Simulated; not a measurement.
Two isomers of C4H7N: A = `C=C=C(C)N`, B = `CCC1=NC1`.

Calculated with an electronic-structure code (gas phase, PBE0-D4/def2-TZVP geometries, no zero-point term in ΔE). CCSD(T)/CBS is the MP2 limit (def2-TZVPP, def2-QZVPP) plus CCSD(T) − MP2 in def2-TZVPP, frozen cores. Functionals use def2-TZVPP. B3LYP here is the variant with VWN-RPA as its local correlation; programs differ in this. One conformer a species, not always the lowest.

Q: Which is lower in electronic energy at CCSD(T)/CBS, and by how much? (Estimate.)

A: the program gave: A, by 22.8 kJ/mol.

Q: Give E(B) − E(A) in kJ/mol with MP2/def2-TZVPP, PBE0-D4, HF/def2-TZVPP, B3LYP, CCSD(T)/def2-SVP, CCSD/def2-TZVPP, PBE-D4. (An estimate is asked.)

A: Computed: MP2/def2-TZVPP 8.4, PBE0-D4 22.0, HF/def2-TZVPP 26.0, B3LYP 37.4, CCSD(T)/def2-SVP 3.9, CCSD/def2-TZVPP 17.6, PBE-D4 27.5. None reverses the order clearly.

Q: Does the order hold for the free energy at 298.15 K (harmonic terms from PBE0-D4)? (Estimate.)

A: The calculation gave: Yes: G(B) − G(A) = +24.5 kJ/mol, for one conformer each.

Largest T1 diagnostic: 0.012.

From r2SCAN to r2SCAN0 (25 % exact exchange), in def2-TZVPP and without D4, E(B) − E(A) moves by −4.6 kJ/mol. In def2-TZVPP, CCSD(T) changes the Hartree–Fock value by −8.6 kJ/mol (the triples alone add −0.3 kJ/mol) and MP2 changes it by −17.6 kJ/mol.

Wall times of runs on species here (12 atoms): PBE-D4/def2-TZVPP single point (2 runs), 1.6 to 2.1 s each; CCSD(T)/def2-SVP single point (2 runs), 3.1 to 3.9 s each; PBE0-D4/def2-TZVP relaxation (2 runs), 21 to 23 s each; PBE0-D4/def2-TZVP vibrational analysis (2 runs), 93 s to 2.1 min each. They ran on 4 threads of Intel Xeon 6975P-C or Intel Xeon Platinum 8581C. The hosts were shared with other jobs. The program was a development build.
